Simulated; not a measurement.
Consider the substitution at a C–S bond: `FC#CS` + H–F → `FC#CF` + H₂S.

Computed with an electronic-structure code on PBE0-D4/def2-TZVP structures; ΔE is electronic, products minus reactants. CCSD(T)/CBS is the MP2 limit (def2-TZVPP, def2-QZVPP) plus CCSD(T) − MP2 in def2-TZVPP, frozen cores. This one scheme is used for every species. Functionals use def2-TZVPP. HSE06 is defined as in plane-wave codes. Each species was taken in one conformer, which may not be the lowest.

`FC#CS`:

Cartesian coordinates in Å:
```
F 0.058 -0.685 2.373
C 0.031 -0.443 1.124
C 0.006 -0.199 -0.048
S -0.024 -0.009 -1.720
H -0.071 1.336 -1.729
```

H–F:

Z-matrix (Å, degrees):
```
F
H 1 0.920
```

`FC#CF`:

```xyz
4

F    -0.273   -0.354    1.815
C    -0.087   -0.112    0.575
C     0.087    0.112   -0.575
F     0.273    0.354   -1.815
```

H₂S:

```xyz
3

S    -0.555   -0.256    0.103
H    -0.098    1.005    0.106
H     0.653   -0.749   -0.209
```

(1) Is it downhill or uphill in electronic energy at CCSD(T)/CBS, and by how much? (Best estimate.)

(2) What do these levels give: HSE06-D4, BHLYP-D4, revPBE, CCSD/def2-TZVPP, MP2/def2-QZVPP, CCSD/CBS(def2)? (Estimate.)

Largest T1 diagnostic among the species: 0.013.

## Answers

(1) The calculation gave: Uphill: ΔE = +118.7 kJ/mol.

(2) The program gave: HSE06-D4 110.6, BHLYP-D4 106.9, revPBE 105.8, CCSD/def2-TZVPP 109.9, MP2/def2-QZVPP 130.6, CCSD/CBS(def2) 115.3 kJ/mol.

Leaving LDA and LC-ωPBE aside and taking each functional with its dispersion term where it has one, the values, not all of them listed here, spread over 15.2 kJ/mol, from CAM-B3LYP-D4 to PBE-QIDH. LDA lies −3.3 kJ/mol from PBE without D4. At CCSD(T), def2-SVP lies −28.2 kJ/mol from the extrapolated value and def2-TZVPP −5.4 kJ/mol. In def2-TZVPP, CCSD(T) changes the Hartree–Fock value by +16.5 kJ/mol (the triples alone add +3.4 kJ/mol) and MP2 changes it by +31.0 kJ/mol.

Wall-clock times of runs on species here (2 to 5 atoms): CCSD(T)/def2-SVP single point (4 runs), 0.15 to 0.95 s each; CAM-B3LYP-D4/def2-TZVPP single point (4 runs), 0.2 to 1.6 s each; LC-wPBE/def2-TZVPP single point, 1.1 s; CCSD(T)/def2-TZVPP single point (4 runs), 0.25 to 15 s each; PBE0-D4/def2-TZVP relaxation (4 runs), 0.6 to 12 s each; PBE0-D4/def2-TZVP vibrational analysis (4 runs), 1.2 to 33 s each. They ran on 2 threads of Arm Neoverse V2 (where recorded). Some hosts were shared with other jobs. The program was a development build.
